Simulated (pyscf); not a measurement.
Structures and frequencies: ωB97X-D3(BJ)/def2-SVP in PySCF.

Question: Estimate the classical barrier height and the reaction energy of SiH₃⁺ + CH₄ -> H₃C–SiH₂⁺ + H₂ at ωB97M-D3(BJ)/def2-TZVP. The step runs on the singlet surface, breaks H–Si, C–H and forms C–Si, H–H; take the separated reactants as zero.

Answer: ΔE‡ = 6.5 kcal/mol, ΔE = -9.7 kcal/mol. Zero-point energy shifts the barrier by +0.7 kcal/mol. It is a four-centre exchange, with an imaginary mode of 1472i cm⁻¹. On the reactant side the descent ends in an adduct with a C–Si contact, 23.7 kcal/mol under the separated species and 29.0 kcal/mol under the saddle at ωB97X-D3(BJ)/def2-TZVP. On the product side the descent ends in a bound adduct, 11.4 kcal/mol under the separated species and 27.4 kcal/mol under the saddle at ωB97X-D3(BJ)/def2-TZVP. What is counted as formed (C–Si) is already present as a longer contact in the reactant adduct; forming that adduct is a step of its own. At the saddle there is also a short H–Si contact that neither side keeps. One saddle was located; it need not be the lowest between these sides.
